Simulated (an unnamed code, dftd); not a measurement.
Reaction: C2H6O (methoxymethane, SMILES COC) → C2H6O (ethanol, SMILES CCO)
Each species at its own B3LYP-D3(BJ)/def2-TZVP minimum (unnamed code), one conformer.

Quantity: isomerisation energy (enthalpy at 298 K, B3LYP-D3(BJ) rigid-rotor harmonic-oscillator terms), in kJ/mol. Open shells are spin-unrestricted; no spin-orbit coupling. Correlated methods leave the cores frozen. Rows without X2C or -DK are non-relativistic. CBS(X,Y): correlation extrapolated as X^-3, Hartree-Fock from the larger set. A bracket is a step between two methods taken in the basis named. The functionals are non-relativistic, so their misses hold any scalar relativity. Double hybrids freeze cores in their MP2 part. '+ core + X2C': CCSD(T) terms for core correlation (cc-pwCVTZ) and scalar relativity (cc-pVTZ-DK).

From measured enthalpies of formation at 298 K: -12.1 kcal/mol (Active Thermochemical Tables 1.112 (ions: stationary electron), as tabulated in the package chemicals). The calculations leave out spin-orbit terms.

```tsv
level	program	isomerisation energy (kJ/mol)	error against that value
r2SCAN-D4/def2-TZVPD	unnamed code + dftd4	-46.5	4.0
B3LYP-D4/def2-TZVPD	unnamed code + dftd4	-43.1	7.4
B3LYP/def2-TZVPD	unnamed code	-43.1	7.4
PBE0-D4/def2-TZVPD	unnamed code + dftd4	-48.3	2.2
wB97M-V/def2-TZVPD	unnamed code	-48.1	2.4
B2GP-PLYP-D3(BJ)/def2-TZVPD	unnamed code + dftd3	-46.7	3.8
B2GP-PLYP-D4/def2-TZVPD	unnamed code + dftd4	-46.5	4.0
MP2/cc-pVQZ	unnamed code	-53.6	-3.1
CCSD/cc-pVTZ	unnamed code	-48.3	2.2
CCSD(T)/cc-pVDZ	unnamed code	-43.4	7.1
CCSD(T)/CBS(cc-pVTZ,cc-pVQZ) + core + X2C	unnamed code	-51.5	-1.0
CCSDT(Q)/cc-pVDZ	unnamed code	-43.4	7.1
CCSD(T)/CBS(cc-pVTZ,cc-pVQZ) + [CCSDT(Q) - CCSD(T)]/cc-pVDZ + core + X2C	unnamed code	-51.5	-1.0
```
